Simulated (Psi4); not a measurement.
**AlH2OF (SMILES [OH][AlH][F]) at BLYP/def2-TZVP**

What is the energy change on altering one bond length of AlH2OF at BLYP/def2-TZVP? 

The results are computed with Psi4 1.11.

## Step 1: The molecule

AlH2OF: 5 atoms, total charge 0, spin state singlet. As SMILES, `[OH][AlH][F]`. Geometry: a GFN2-xTB relaxation, a rough one for these elements and not checked as a minimum. This is one conformer, not always the lowest.

Bond lengths: O1–Al2 1.635 Å, Al2–F3 1.650 Å, O1–H4 0.946 Å, Al2–H5 1.492 Å. Angles: O1–Al2–F3 123.4°, O1–Al2–H5 119.8°, F3–Al2–H5 116.9°, Al2–O1–H4 177.6°.

## Step 2: Energy and forces at BLYP/def2-TZVP

Contents of input.dat:

```
memory 1600 MB

molecule {
  0 1
  O     -1.021720     0.325810    -0.327270
  Al     0.472970    -0.139110     0.144100
  F      0.778780    -1.566900     0.912060
  H     -1.871140     0.628670    -0.614330
  H      1.641100     0.751530    -0.114560
  symmetry c1
  no_reorient
  no_com
}

set globals {
  basis def2-TZVP
  puream true
  e_convergence 1e-09
  d_convergence 1e-08
  scf_type pk
  dft_radial_points 99
  dft_spherical_points 590
}

E, wfn = gradient('blyp', return_wfn=True)
oeprop(wfn, 'QUADRUPOLE', 'WIBERG_LOWDIN_INDICES', 'MULLIKEN_CHARGES', title='BLYP')
print_variables()
```

Run with:

```console
$ psi4 -n 1 input.dat output.dat
```

output.dat:

```text
[...]
  Running in c1 symmetry.
[...]
  Nuclear repulsion =  100.879089140493420
[...]
  Multiplicity = 1
[...]
  Nalpha       = 16
  Nbeta        = 16
[...]
    Number of basis functions: 111
[...]
   @RKS iter   1:  -418.48149637916424   -2.22134e-01   1.00326e-02 DIIS/ADIIS
[...]
   @RKS iter  12:  -418.89600999832902   -2.55795e-12   2.17145e-09 DIIS
[...]
  @RKS Final Energy:  -418.89600999832902
   => Energetics <=
    Nuclear Repulsion Energy =            100.8790891404934200
    One-Electron Energy =                -783.1893506469698423
    Two-Electron Energy =                 302.0041813052007456
    DFT Exchange-Correlation Energy =     -38.5899297970533297
    Empirical Dispersion Energy =           0.0000000000000000
    VV10 Nonlocal Energy =                  0.0000000000000000
    Total Energy =                       -418.8960099983290206
[...]
  -Total Gradient:
     Atom            X                  Y                   Z
    ------   -----------------  -----------------  -----------------
       1        0.009126291469    -0.001202483452     0.002095483288
       2        0.000928248094     0.006982074835    -0.003474293097
       3        0.000355093798     0.009777366272    -0.004812503802
       4        0.009034644720    -0.001897417962     0.002403283498
       5       -0.019481018922    -0.013602255439     0.003751502168
[...]
 Multipole Moments:
 ------------------------------------------------------------------------------------
     Multipole            Electronic (a.u.)      Nuclear  (a.u.)        Total (a.u.)
 ------------------------------------------------------------------------------------
 L = 1.  Multiply by 2.5417464519 to convert [e a0] to [Debye]
 Dipole X            :         -9.5559828            8.9834367           -0.5725460
 Dipole Y            :         23.0851682          -22.5328109            0.5523573
 Dipole Z            :        -13.0989219           12.7269086           -0.3720133
 Magnitude           :                                                    0.8782377
 L = 2.  Multiply by 1.3450342976 to convert [e a0^2] to [Debye ang]
 Quadrupole XX       :        -97.7903488           81.8211689          -15.9691799
 Quadrupole XY       :         51.0200290          -51.5799355           -0.5599065
[...]
  Mulliken Charges: (a.u.)
   Center  Symbol    Alpha    Beta     Spin     Total
       1     O     4.25483  4.25483  0.00000 -0.50966
       2    AL     6.18169  6.18169  0.00000  0.63662
       3     F     4.66386  4.66386  0.00000 -0.32772
       4     H     0.35002  0.35002  0.00000  0.29997
       5     H     0.54961  0.54961  0.00000 -0.09921
   Total alpha = 16.00000, Total beta = 16.00000, Total charge = -0.00000
  Wiberg Bond Indices using Orthogonal Lowdin Orbitals:
[...]
```

Run time: 14 s. Hardware: 1 thread of Intel Xeon 6975P-C (Granite Rapids), shared host; peak memory 0.63 GiB.

## Step 3: The distorted shape

Contents of calc.in:

```
memory 1600 mb

molecule mol {
  0 1
  O
  Al 1 r2
  F 2 r3 1 a3
  H 1 r4 3 a4 2 d4
  H 2 r5 1 a5 3 d5

  r2 = 1.634759
  r3 = 1.649808
  a3 = 123.35483
  r4 = 0.946384
  a4 = 153.94979
  d4 = -179.96454
  r5 = 1.939
  a5 = 119.75182
  d5 = -179.8112
  symmetry c1
}

set {
  basis                def2-TZVP
  puream               true
  e_convergence        1e-09
  d_convergence        1e-08
  scf_type             pk
  dft_radial_points    99
  dft_spherical_points 590
}

e_tot, wfn = gradient("blyp", return_wfn=True)
oeprop(wfn, "WIBERG_LOWDIN_INDICES", "DIPOLE", "LOWDIN_CHARGES")
```

Run with:

```console
$ psi4 calc.in calc.out -n 1
```

calc.out:

```text
[...]
  Running in c1 symmetry.
[...]
  Nuclear repulsion =   99.381134713059950
[...]
  Multiplicity = 1
[...]
  Nalpha       = 16
  Nbeta        = 16
[...]
    Number of basis functions: 111
[...]
   @RKS iter   1:  -418.46703014321810   -2.56386e-01   1.00245e-02 ADIIS/DIIS
[...]
   @RKS iter  12:  -418.87568904353731   -8.46967e-12   4.23117e-09 DIIS
[...]
    Orbital Energies [Eh]
    ---------------------
    Doubly Occupied:
       1A    -55.457188     2A    -24.251662     3A    -18.774038
       4A     -3.960213     5A     -2.574340     6A     -2.567076
       7A     -2.566694     8A     -1.039169     9A     -0.900005
      10A     -0.502520    11A     -0.394128    12A     -0.351271
      13A     -0.348778    14A     -0.298527    15A     -0.295665
      16A     -0.261030
[...]
  @RKS Final Energy:  -418.87568904353731
   => Energetics <=
    Nuclear Repulsion Energy =             99.3811347130599501
    One-Electron Energy =                -779.8477079812801094
    Two-Electron Energy =                 300.0994955830588538
    DFT Exchange-Correlation Energy =     -38.5086113583760081
    Empirical Dispersion Energy =           0.0000000000000000
    VV10 Nonlocal Energy =                  0.0000000000000000
    Total Energy =                       -418.8756890435373066
[...]
  -Total Gradient:
     Atom            X                  Y                   Z
    ------   -----------------  -----------------  -----------------
       1       -0.000033269122     0.001762001896     0.004586958764
       2        0.000265307807    -0.051685094783    -0.034652427465
       3       -0.000042505788     0.007069410833    -0.003592300899
       4       -0.000009349335    -0.000109131987     0.009941508288
       5       -0.000178133872     0.043012971019     0.023654220777
[...]
 Multipole Moments:
 ------------------------------------------------------------------------------------
     Multipole            Electronic (a.u.)      Nuclear  (a.u.)        Total (a.u.)
 ------------------------------------------------------------------------------------
 L = 1.  Multiply by 2.5417464519 to convert [e a0] to [Debye]
 Dipole X            :          0.0083343           -0.0054406            0.0028938
 Dipole Y            :         -2.7379772            2.9189208            0.1809435
 Dipole Z            :          1.4667795           -2.3790009           -0.9122214
 Magnitude           :                                                    0.9299983
[...]
```

It took 14 s on 1 thread of Intel Xeon 6975P-C (Granite Rapids), shared host; peak memory 0.63 GiB.

## Step 4: Results

At BLYP/def2-TZVP:

| quantity | value |
| --- | --- |
| first shape: total energy | -418.89601 Eh |
| first shape: dipole moment | 2.23 D |
| first shape: HOMO energy | -7.51 eV |
| first shape: LUMO energy | -0.94 eV |
| first shape: HOMO–LUMO gap | 6.57 eV |
| first shape: largest force on an atom | 1.237 eV/Å |
| distorted shape: total energy | -418.87569 Eh |
| distorted shape: dipole moment | 2.36 D |
| distorted shape: HOMO energy | -7.10 eV |
| distorted shape: LUMO energy | -1.71 eV |
| distorted shape: HOMO–LUMO gap | 5.39 eV |
| distorted shape: largest force on an atom | 3.200 eV/Å |
| energy change with the Al2–H5 bond stretched from 1.492 to 1.939 Å | 0.553 eV |

With the Al2–H5 bond stretched from 1.492 to 1.939 Å the energy rises by 0.55 eV (12.8 kcal/mol). The first shape isn't relaxed at this level, so the change isn't measured from a minimum. The largest force (first shape) is 1.24 eV/Å: the shape isn't a stationary point for this species at this level.
